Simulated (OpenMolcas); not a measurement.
# BNH3Cl (SMILES NBCl): a chain of runs

Aim: a series of 16 runs (HF/ANO-S-VDZP, CASSCF(4,4)/ANO-S-VDZP, CASPT2[IPEA 0](4,4)/ANO-S-VDZP, CASPT2(4,4)/ANO-S-VDZP, RASPT2(4,4)/ANO-S-VDZP, MC-PDFT[ftPBE](4,4)/ANO-S-VDZP, SC-NEVPT2(4,4)/ANO-S-VDZP, MC-PDFT[tLSDA](4,4)/ANO-S-VDZP) of BClH3N. 

The calculation is run with OpenMolcas 26.06.

2 further runs of the same task are left out: 1 that didn't finish, 1 set aside as unsound or not needed.

## (1) The structure to begin with

BNH3Cl has 6 atoms, charge 0, and is taken as a singlet. As SMILES, `NBCl`. The coordinates come from a PBE0-D4/def2-TZVP relaxation.

Bond lengths: N1–B2 1.383 Å, B2–Cl3 1.768 Å, N1–H4 1.005 Å, N1–H5 1.006 Å, B2–H6 1.191 Å. Angles: N1–B2–Cl3 119.7°, N1–B2–H6 121.5°, Cl3–B2–H6 118.8°, B2–N1–H4 122.2°, B2–N1–H5 123.2°, H4–N1–H5 114.7°.

## (2) The energy at HF/ANO-S-VDZP (RICD fitting) (run 1)

Contents of struct.xyz:

```xyz
6

N     -0.395600    -0.007800    -0.658000
B      0.369600    -0.158900     0.483700
Cl     0.529900     1.189300     1.616000
H     -0.511800    -0.749300    -1.326600
H     -0.878600     0.844500    -0.888200
H      0.928800    -1.181900     0.727100
```

Contents of step1.input:

```
* BClH3N Hartree-Fock

&gateway
  coord = struct.xyz
  basis = ANO-S-VDZP
  group = NoSym
  ricd

&seward

&scf
  prorbitals = 1 1
```

Started as:

```bash
$ export MOLCAS_MEM=1860
$ pymolcas step1.input > step1.log
```

The log of the run, shortened:

```text
--- Start Module: gateway ---
[...]
--- Stop Module: gateway /rc=_RC_ALL_IS_WELL_ ---
--- Start Module: seward ---
[...]
      Basis functions           61
--- Stop Module: seward /rc=_RC_ALL_IS_WELL_ ---
[...]
--- Start Module: scf ---
[...]
       Convergence after  11 Iterations
[...]
::    Total SCF energy                               -540.4960165691
[...]
      Total spin, S                                     0.0000000000
[...]
      Total electronic charge=   32.000000
      Total            charge=   -0.000000
[...]
      Dipole Moment (debye):
      Origin of the operator (angstrom)=    0.2634    0.6132    0.8114
                   X= -1.0922E+00               Y= -8.9601E-01               Z= -2.3488E+00           Total=  2.7409E+00
      Quadrupole Moment (debye*angstrom):
[...]
--- Stop Module: scf /rc=_RC_ALL_IS_WELL_ ---
[...]
```

Run time: 3.3 s. Hardware: 1 thread of Intel Xeon Platinum 8259CL at 2.50GHz (Skylake/Cascade Lake), shared host; peak memory 0.085 GiB.

## (3) The excited states at CASSCF(4,4)/ANO-S-VDZP (RICD fitting, 3 states averaged) (run 2)

struct.xyz is that of step 2.

Contents of step2.input:

```
* BClH3N CASSCF
&GATEWAY
Coord
struct.xyz
Basis
ANO-S-VDZP
Group
NoSym
RICD
&SEWARD
&RASSCF
FileOrb
$CurrDir/step1.ScfOrb
Spin
1
Nactel
4 0 0
Inactive
14
Ras2
4
CIRoot
3 3 1
OrbListing
Nothing
```

Started as:

```bash
$ export MOLCAS_MEM=1860
$ pymolcas step2.input > step2.log
```

The log of the run, shortened:

```text
--- Start Module: gateway ---
[...]
--- Stop Module: gateway /rc=_RC_ALL_IS_WELL_ ---
--- Start Module: seward ---
[...]
      Basis functions           61
--- Stop Module: seward /rc=_RC_ALL_IS_WELL_ ---
[...]
--- Start Module: rasscf ---
[...]
      Number of active orbitals                  4
[...]
      Spin quantum number                      0.0
[...]
      Active orbitals                            4
[...]
      Number of CSFs                            20
[...]
      Number of root(s) required                 3
[...]
      Convergence after 42 iterations
[...]
      printout of CI-coefficients larger than  0.05 for root  1
      energy=    -540.490750
      conf/sym  1111     Coeff  Weight
             1  2200   0.97703 0.95459
             2  2ud0   0.18328 0.03359
             5  u20d  -0.08744 0.00765
[...]
      Natural orbitals and occupation numbers for root  1
      sym 1:   1.991919   1.994532   0.005413   0.008136
      Natural orbitals and occupation numbers for root  2
      sym 1:   0.999921   1.999697   1.000132   0.000250
      Natural orbitals and occupation numbers for root  3
      sym 1:   1.976914   1.240898   0.759292   0.022896
      ************************************************************************************************************************
      *                                                    Final results                                                     *
[...]
::    RASSCF root number  1 Total energy:   -540.49074989
::    RASSCF root number  2 Total energy:   -540.20622990
::    RASSCF root number  3 Total energy:   -540.17380038
[...]
      Total electronic charge=   32.000000
      Total            charge=   -0.000000
[...]
      Dipole Moment (debye):
      Origin of the operator (angstrom)=    0.2634    0.6132    0.8114
                   X= -1.2290E+00               Y=  3.1754E+00               Z=  6.3755E-02           Total=  3.4056E+00
      Quadrupole Moment (debye*angstrom):
[...]
--- Stop Module: rasscf /rc=_RC_ALL_IS_WELL_ ---
[...]
```

Run time: 8.1 s. Hardware: 1 thread of Intel Xeon Platinum 8259CL at 2.50GHz (Skylake/Cascade Lake), shared host; peak memory 0.085 GiB.

The roots found:

| excited state | energy (eV) |
| --- | --- |
| 1 | 7.742 |
| 2 | 8.625 |

Runs 3 to 13 aren't shown in full; the table further down has their settings and results.

## (4) The vertical excitations at CASPT2(4,4)/ANO-S-VDZP (RICD fitting, ipea shift 0.25 Eh, pt2 variant RMS, 3 states averaged) (run 14)

struct.xyz is that of step 3.

Contents of step14.inp:

```
* BClH3N CASPT2

&GATEWAY
  Coord=struct.xyz
  Basis=ANO-S-VDZP
  Group=NoSym
  RICD

&SEWARD

&RASSCF
  FileOrb=$CurrDir/step2.RasOrb
  Spin=1
  Nactel=4 0 0
  Inactive=14
  Ras2=4
  CIRoot=3 3 1
  OrbListing=Nothing

&CASPT2
  RMultistate=all

&RASSI
  NrOfJobIphs=1 all
  IphNames
  JOBMIX
  EJob
```

Started as:

```bash
$ export MOLCAS_MEM=1860
$ pymolcas step14.inp > step14.log
```

The log of the run, shortened:

```text
--- Start Module: gateway ---
[...]
--- Stop Module: gateway /rc=_RC_ALL_IS_WELL_ ---
[...]
      Basis functions           61
[...]
      Number of active orbitals                  4
[...]
      Spin quantum number                      0.0
[...]
      Active orbitals                            4
[...]
      Number of CSFs                            20
[...]
      Number of root(s) required                 3
[...]
      Convergence after  4 iterations
[...]
      printout of CI-coefficients larger than  0.05 for root  1
      energy=    -540.490749
      conf/sym  1111     Coeff  Weight
             1  2200   0.97703 0.95459
             2  2ud0   0.18327 0.03359
             5  u20d  -0.08744 0.00765
[...]
      Natural orbitals and occupation numbers for root  1
      sym 1:   1.991919   1.994532   0.005413   0.008136
      Natural orbitals and occupation numbers for root  2
      sym 1:   0.999921   1.999697   1.000131   0.000250
      Natural orbitals and occupation numbers for root  3
      sym 1:   1.976910   1.240889   0.759301   0.022900
      ************************************************************************************************************************
      *                                                    Final results                                                     *
[...]
::    RASSCF root number  1 Total energy:   -540.49074904
::    RASSCF root number  2 Total energy:   -540.20622981
[...]
      Total electronic charge=   32.000000
      Total            charge=   -0.000000
[...]
      Dipole Moment (debye):
      Origin of the operator (angstrom)=    0.2634    0.6132    0.8114
                   X= -1.2290E+00               Y=  3.1756E+00               Z=  6.3798E-02           Total=  3.4057E+00
      Quadrupole Moment (debye*angstrom):
[...]
--- Start Module: caspt2 ---
[...]
::    RMS-CASPT2 Root  3     Total energy:   -540.58079858
[...]
--- Start Module: rassi ---
[...]
::    RASSI State    1     Total energy:    -540.88377563751942
::    RASSI State    2     Total energy:    -540.60062405883809
::    RASSI State    3     Total energy:    -540.58079857877851
[...]
  SPIN-FREE ENERGIES:
  (Shifted by EMIN (a.u.) =       -540.8837756375)
 SF State       Relative EMIN(au)   Rel lowest level(eV)    D:o, cm**(-1)
     1             0.0000000000        0.0000000000              0.0000
     2             0.2831515787        7.7049469737          62144.5884
     3             0.3029770587        8.2444257691          66495.7783
[...]
```

It took 6.3 s on 1 thread of Intel Xeon Platinum 8259CL at 2.50GHz (Skylake/Cascade Lake), shared host; peak memory 0.085 GiB.

The roots found:

| excited state | energy (eV) | strength |
| --- | --- | --- |
| 1 | 7.705 | 0.0011 |
| 2 | 8.244 | 0.2041 |

Run 15 isn't shown in full; the table further down has it.

(Part 1 of 2 ends here.)
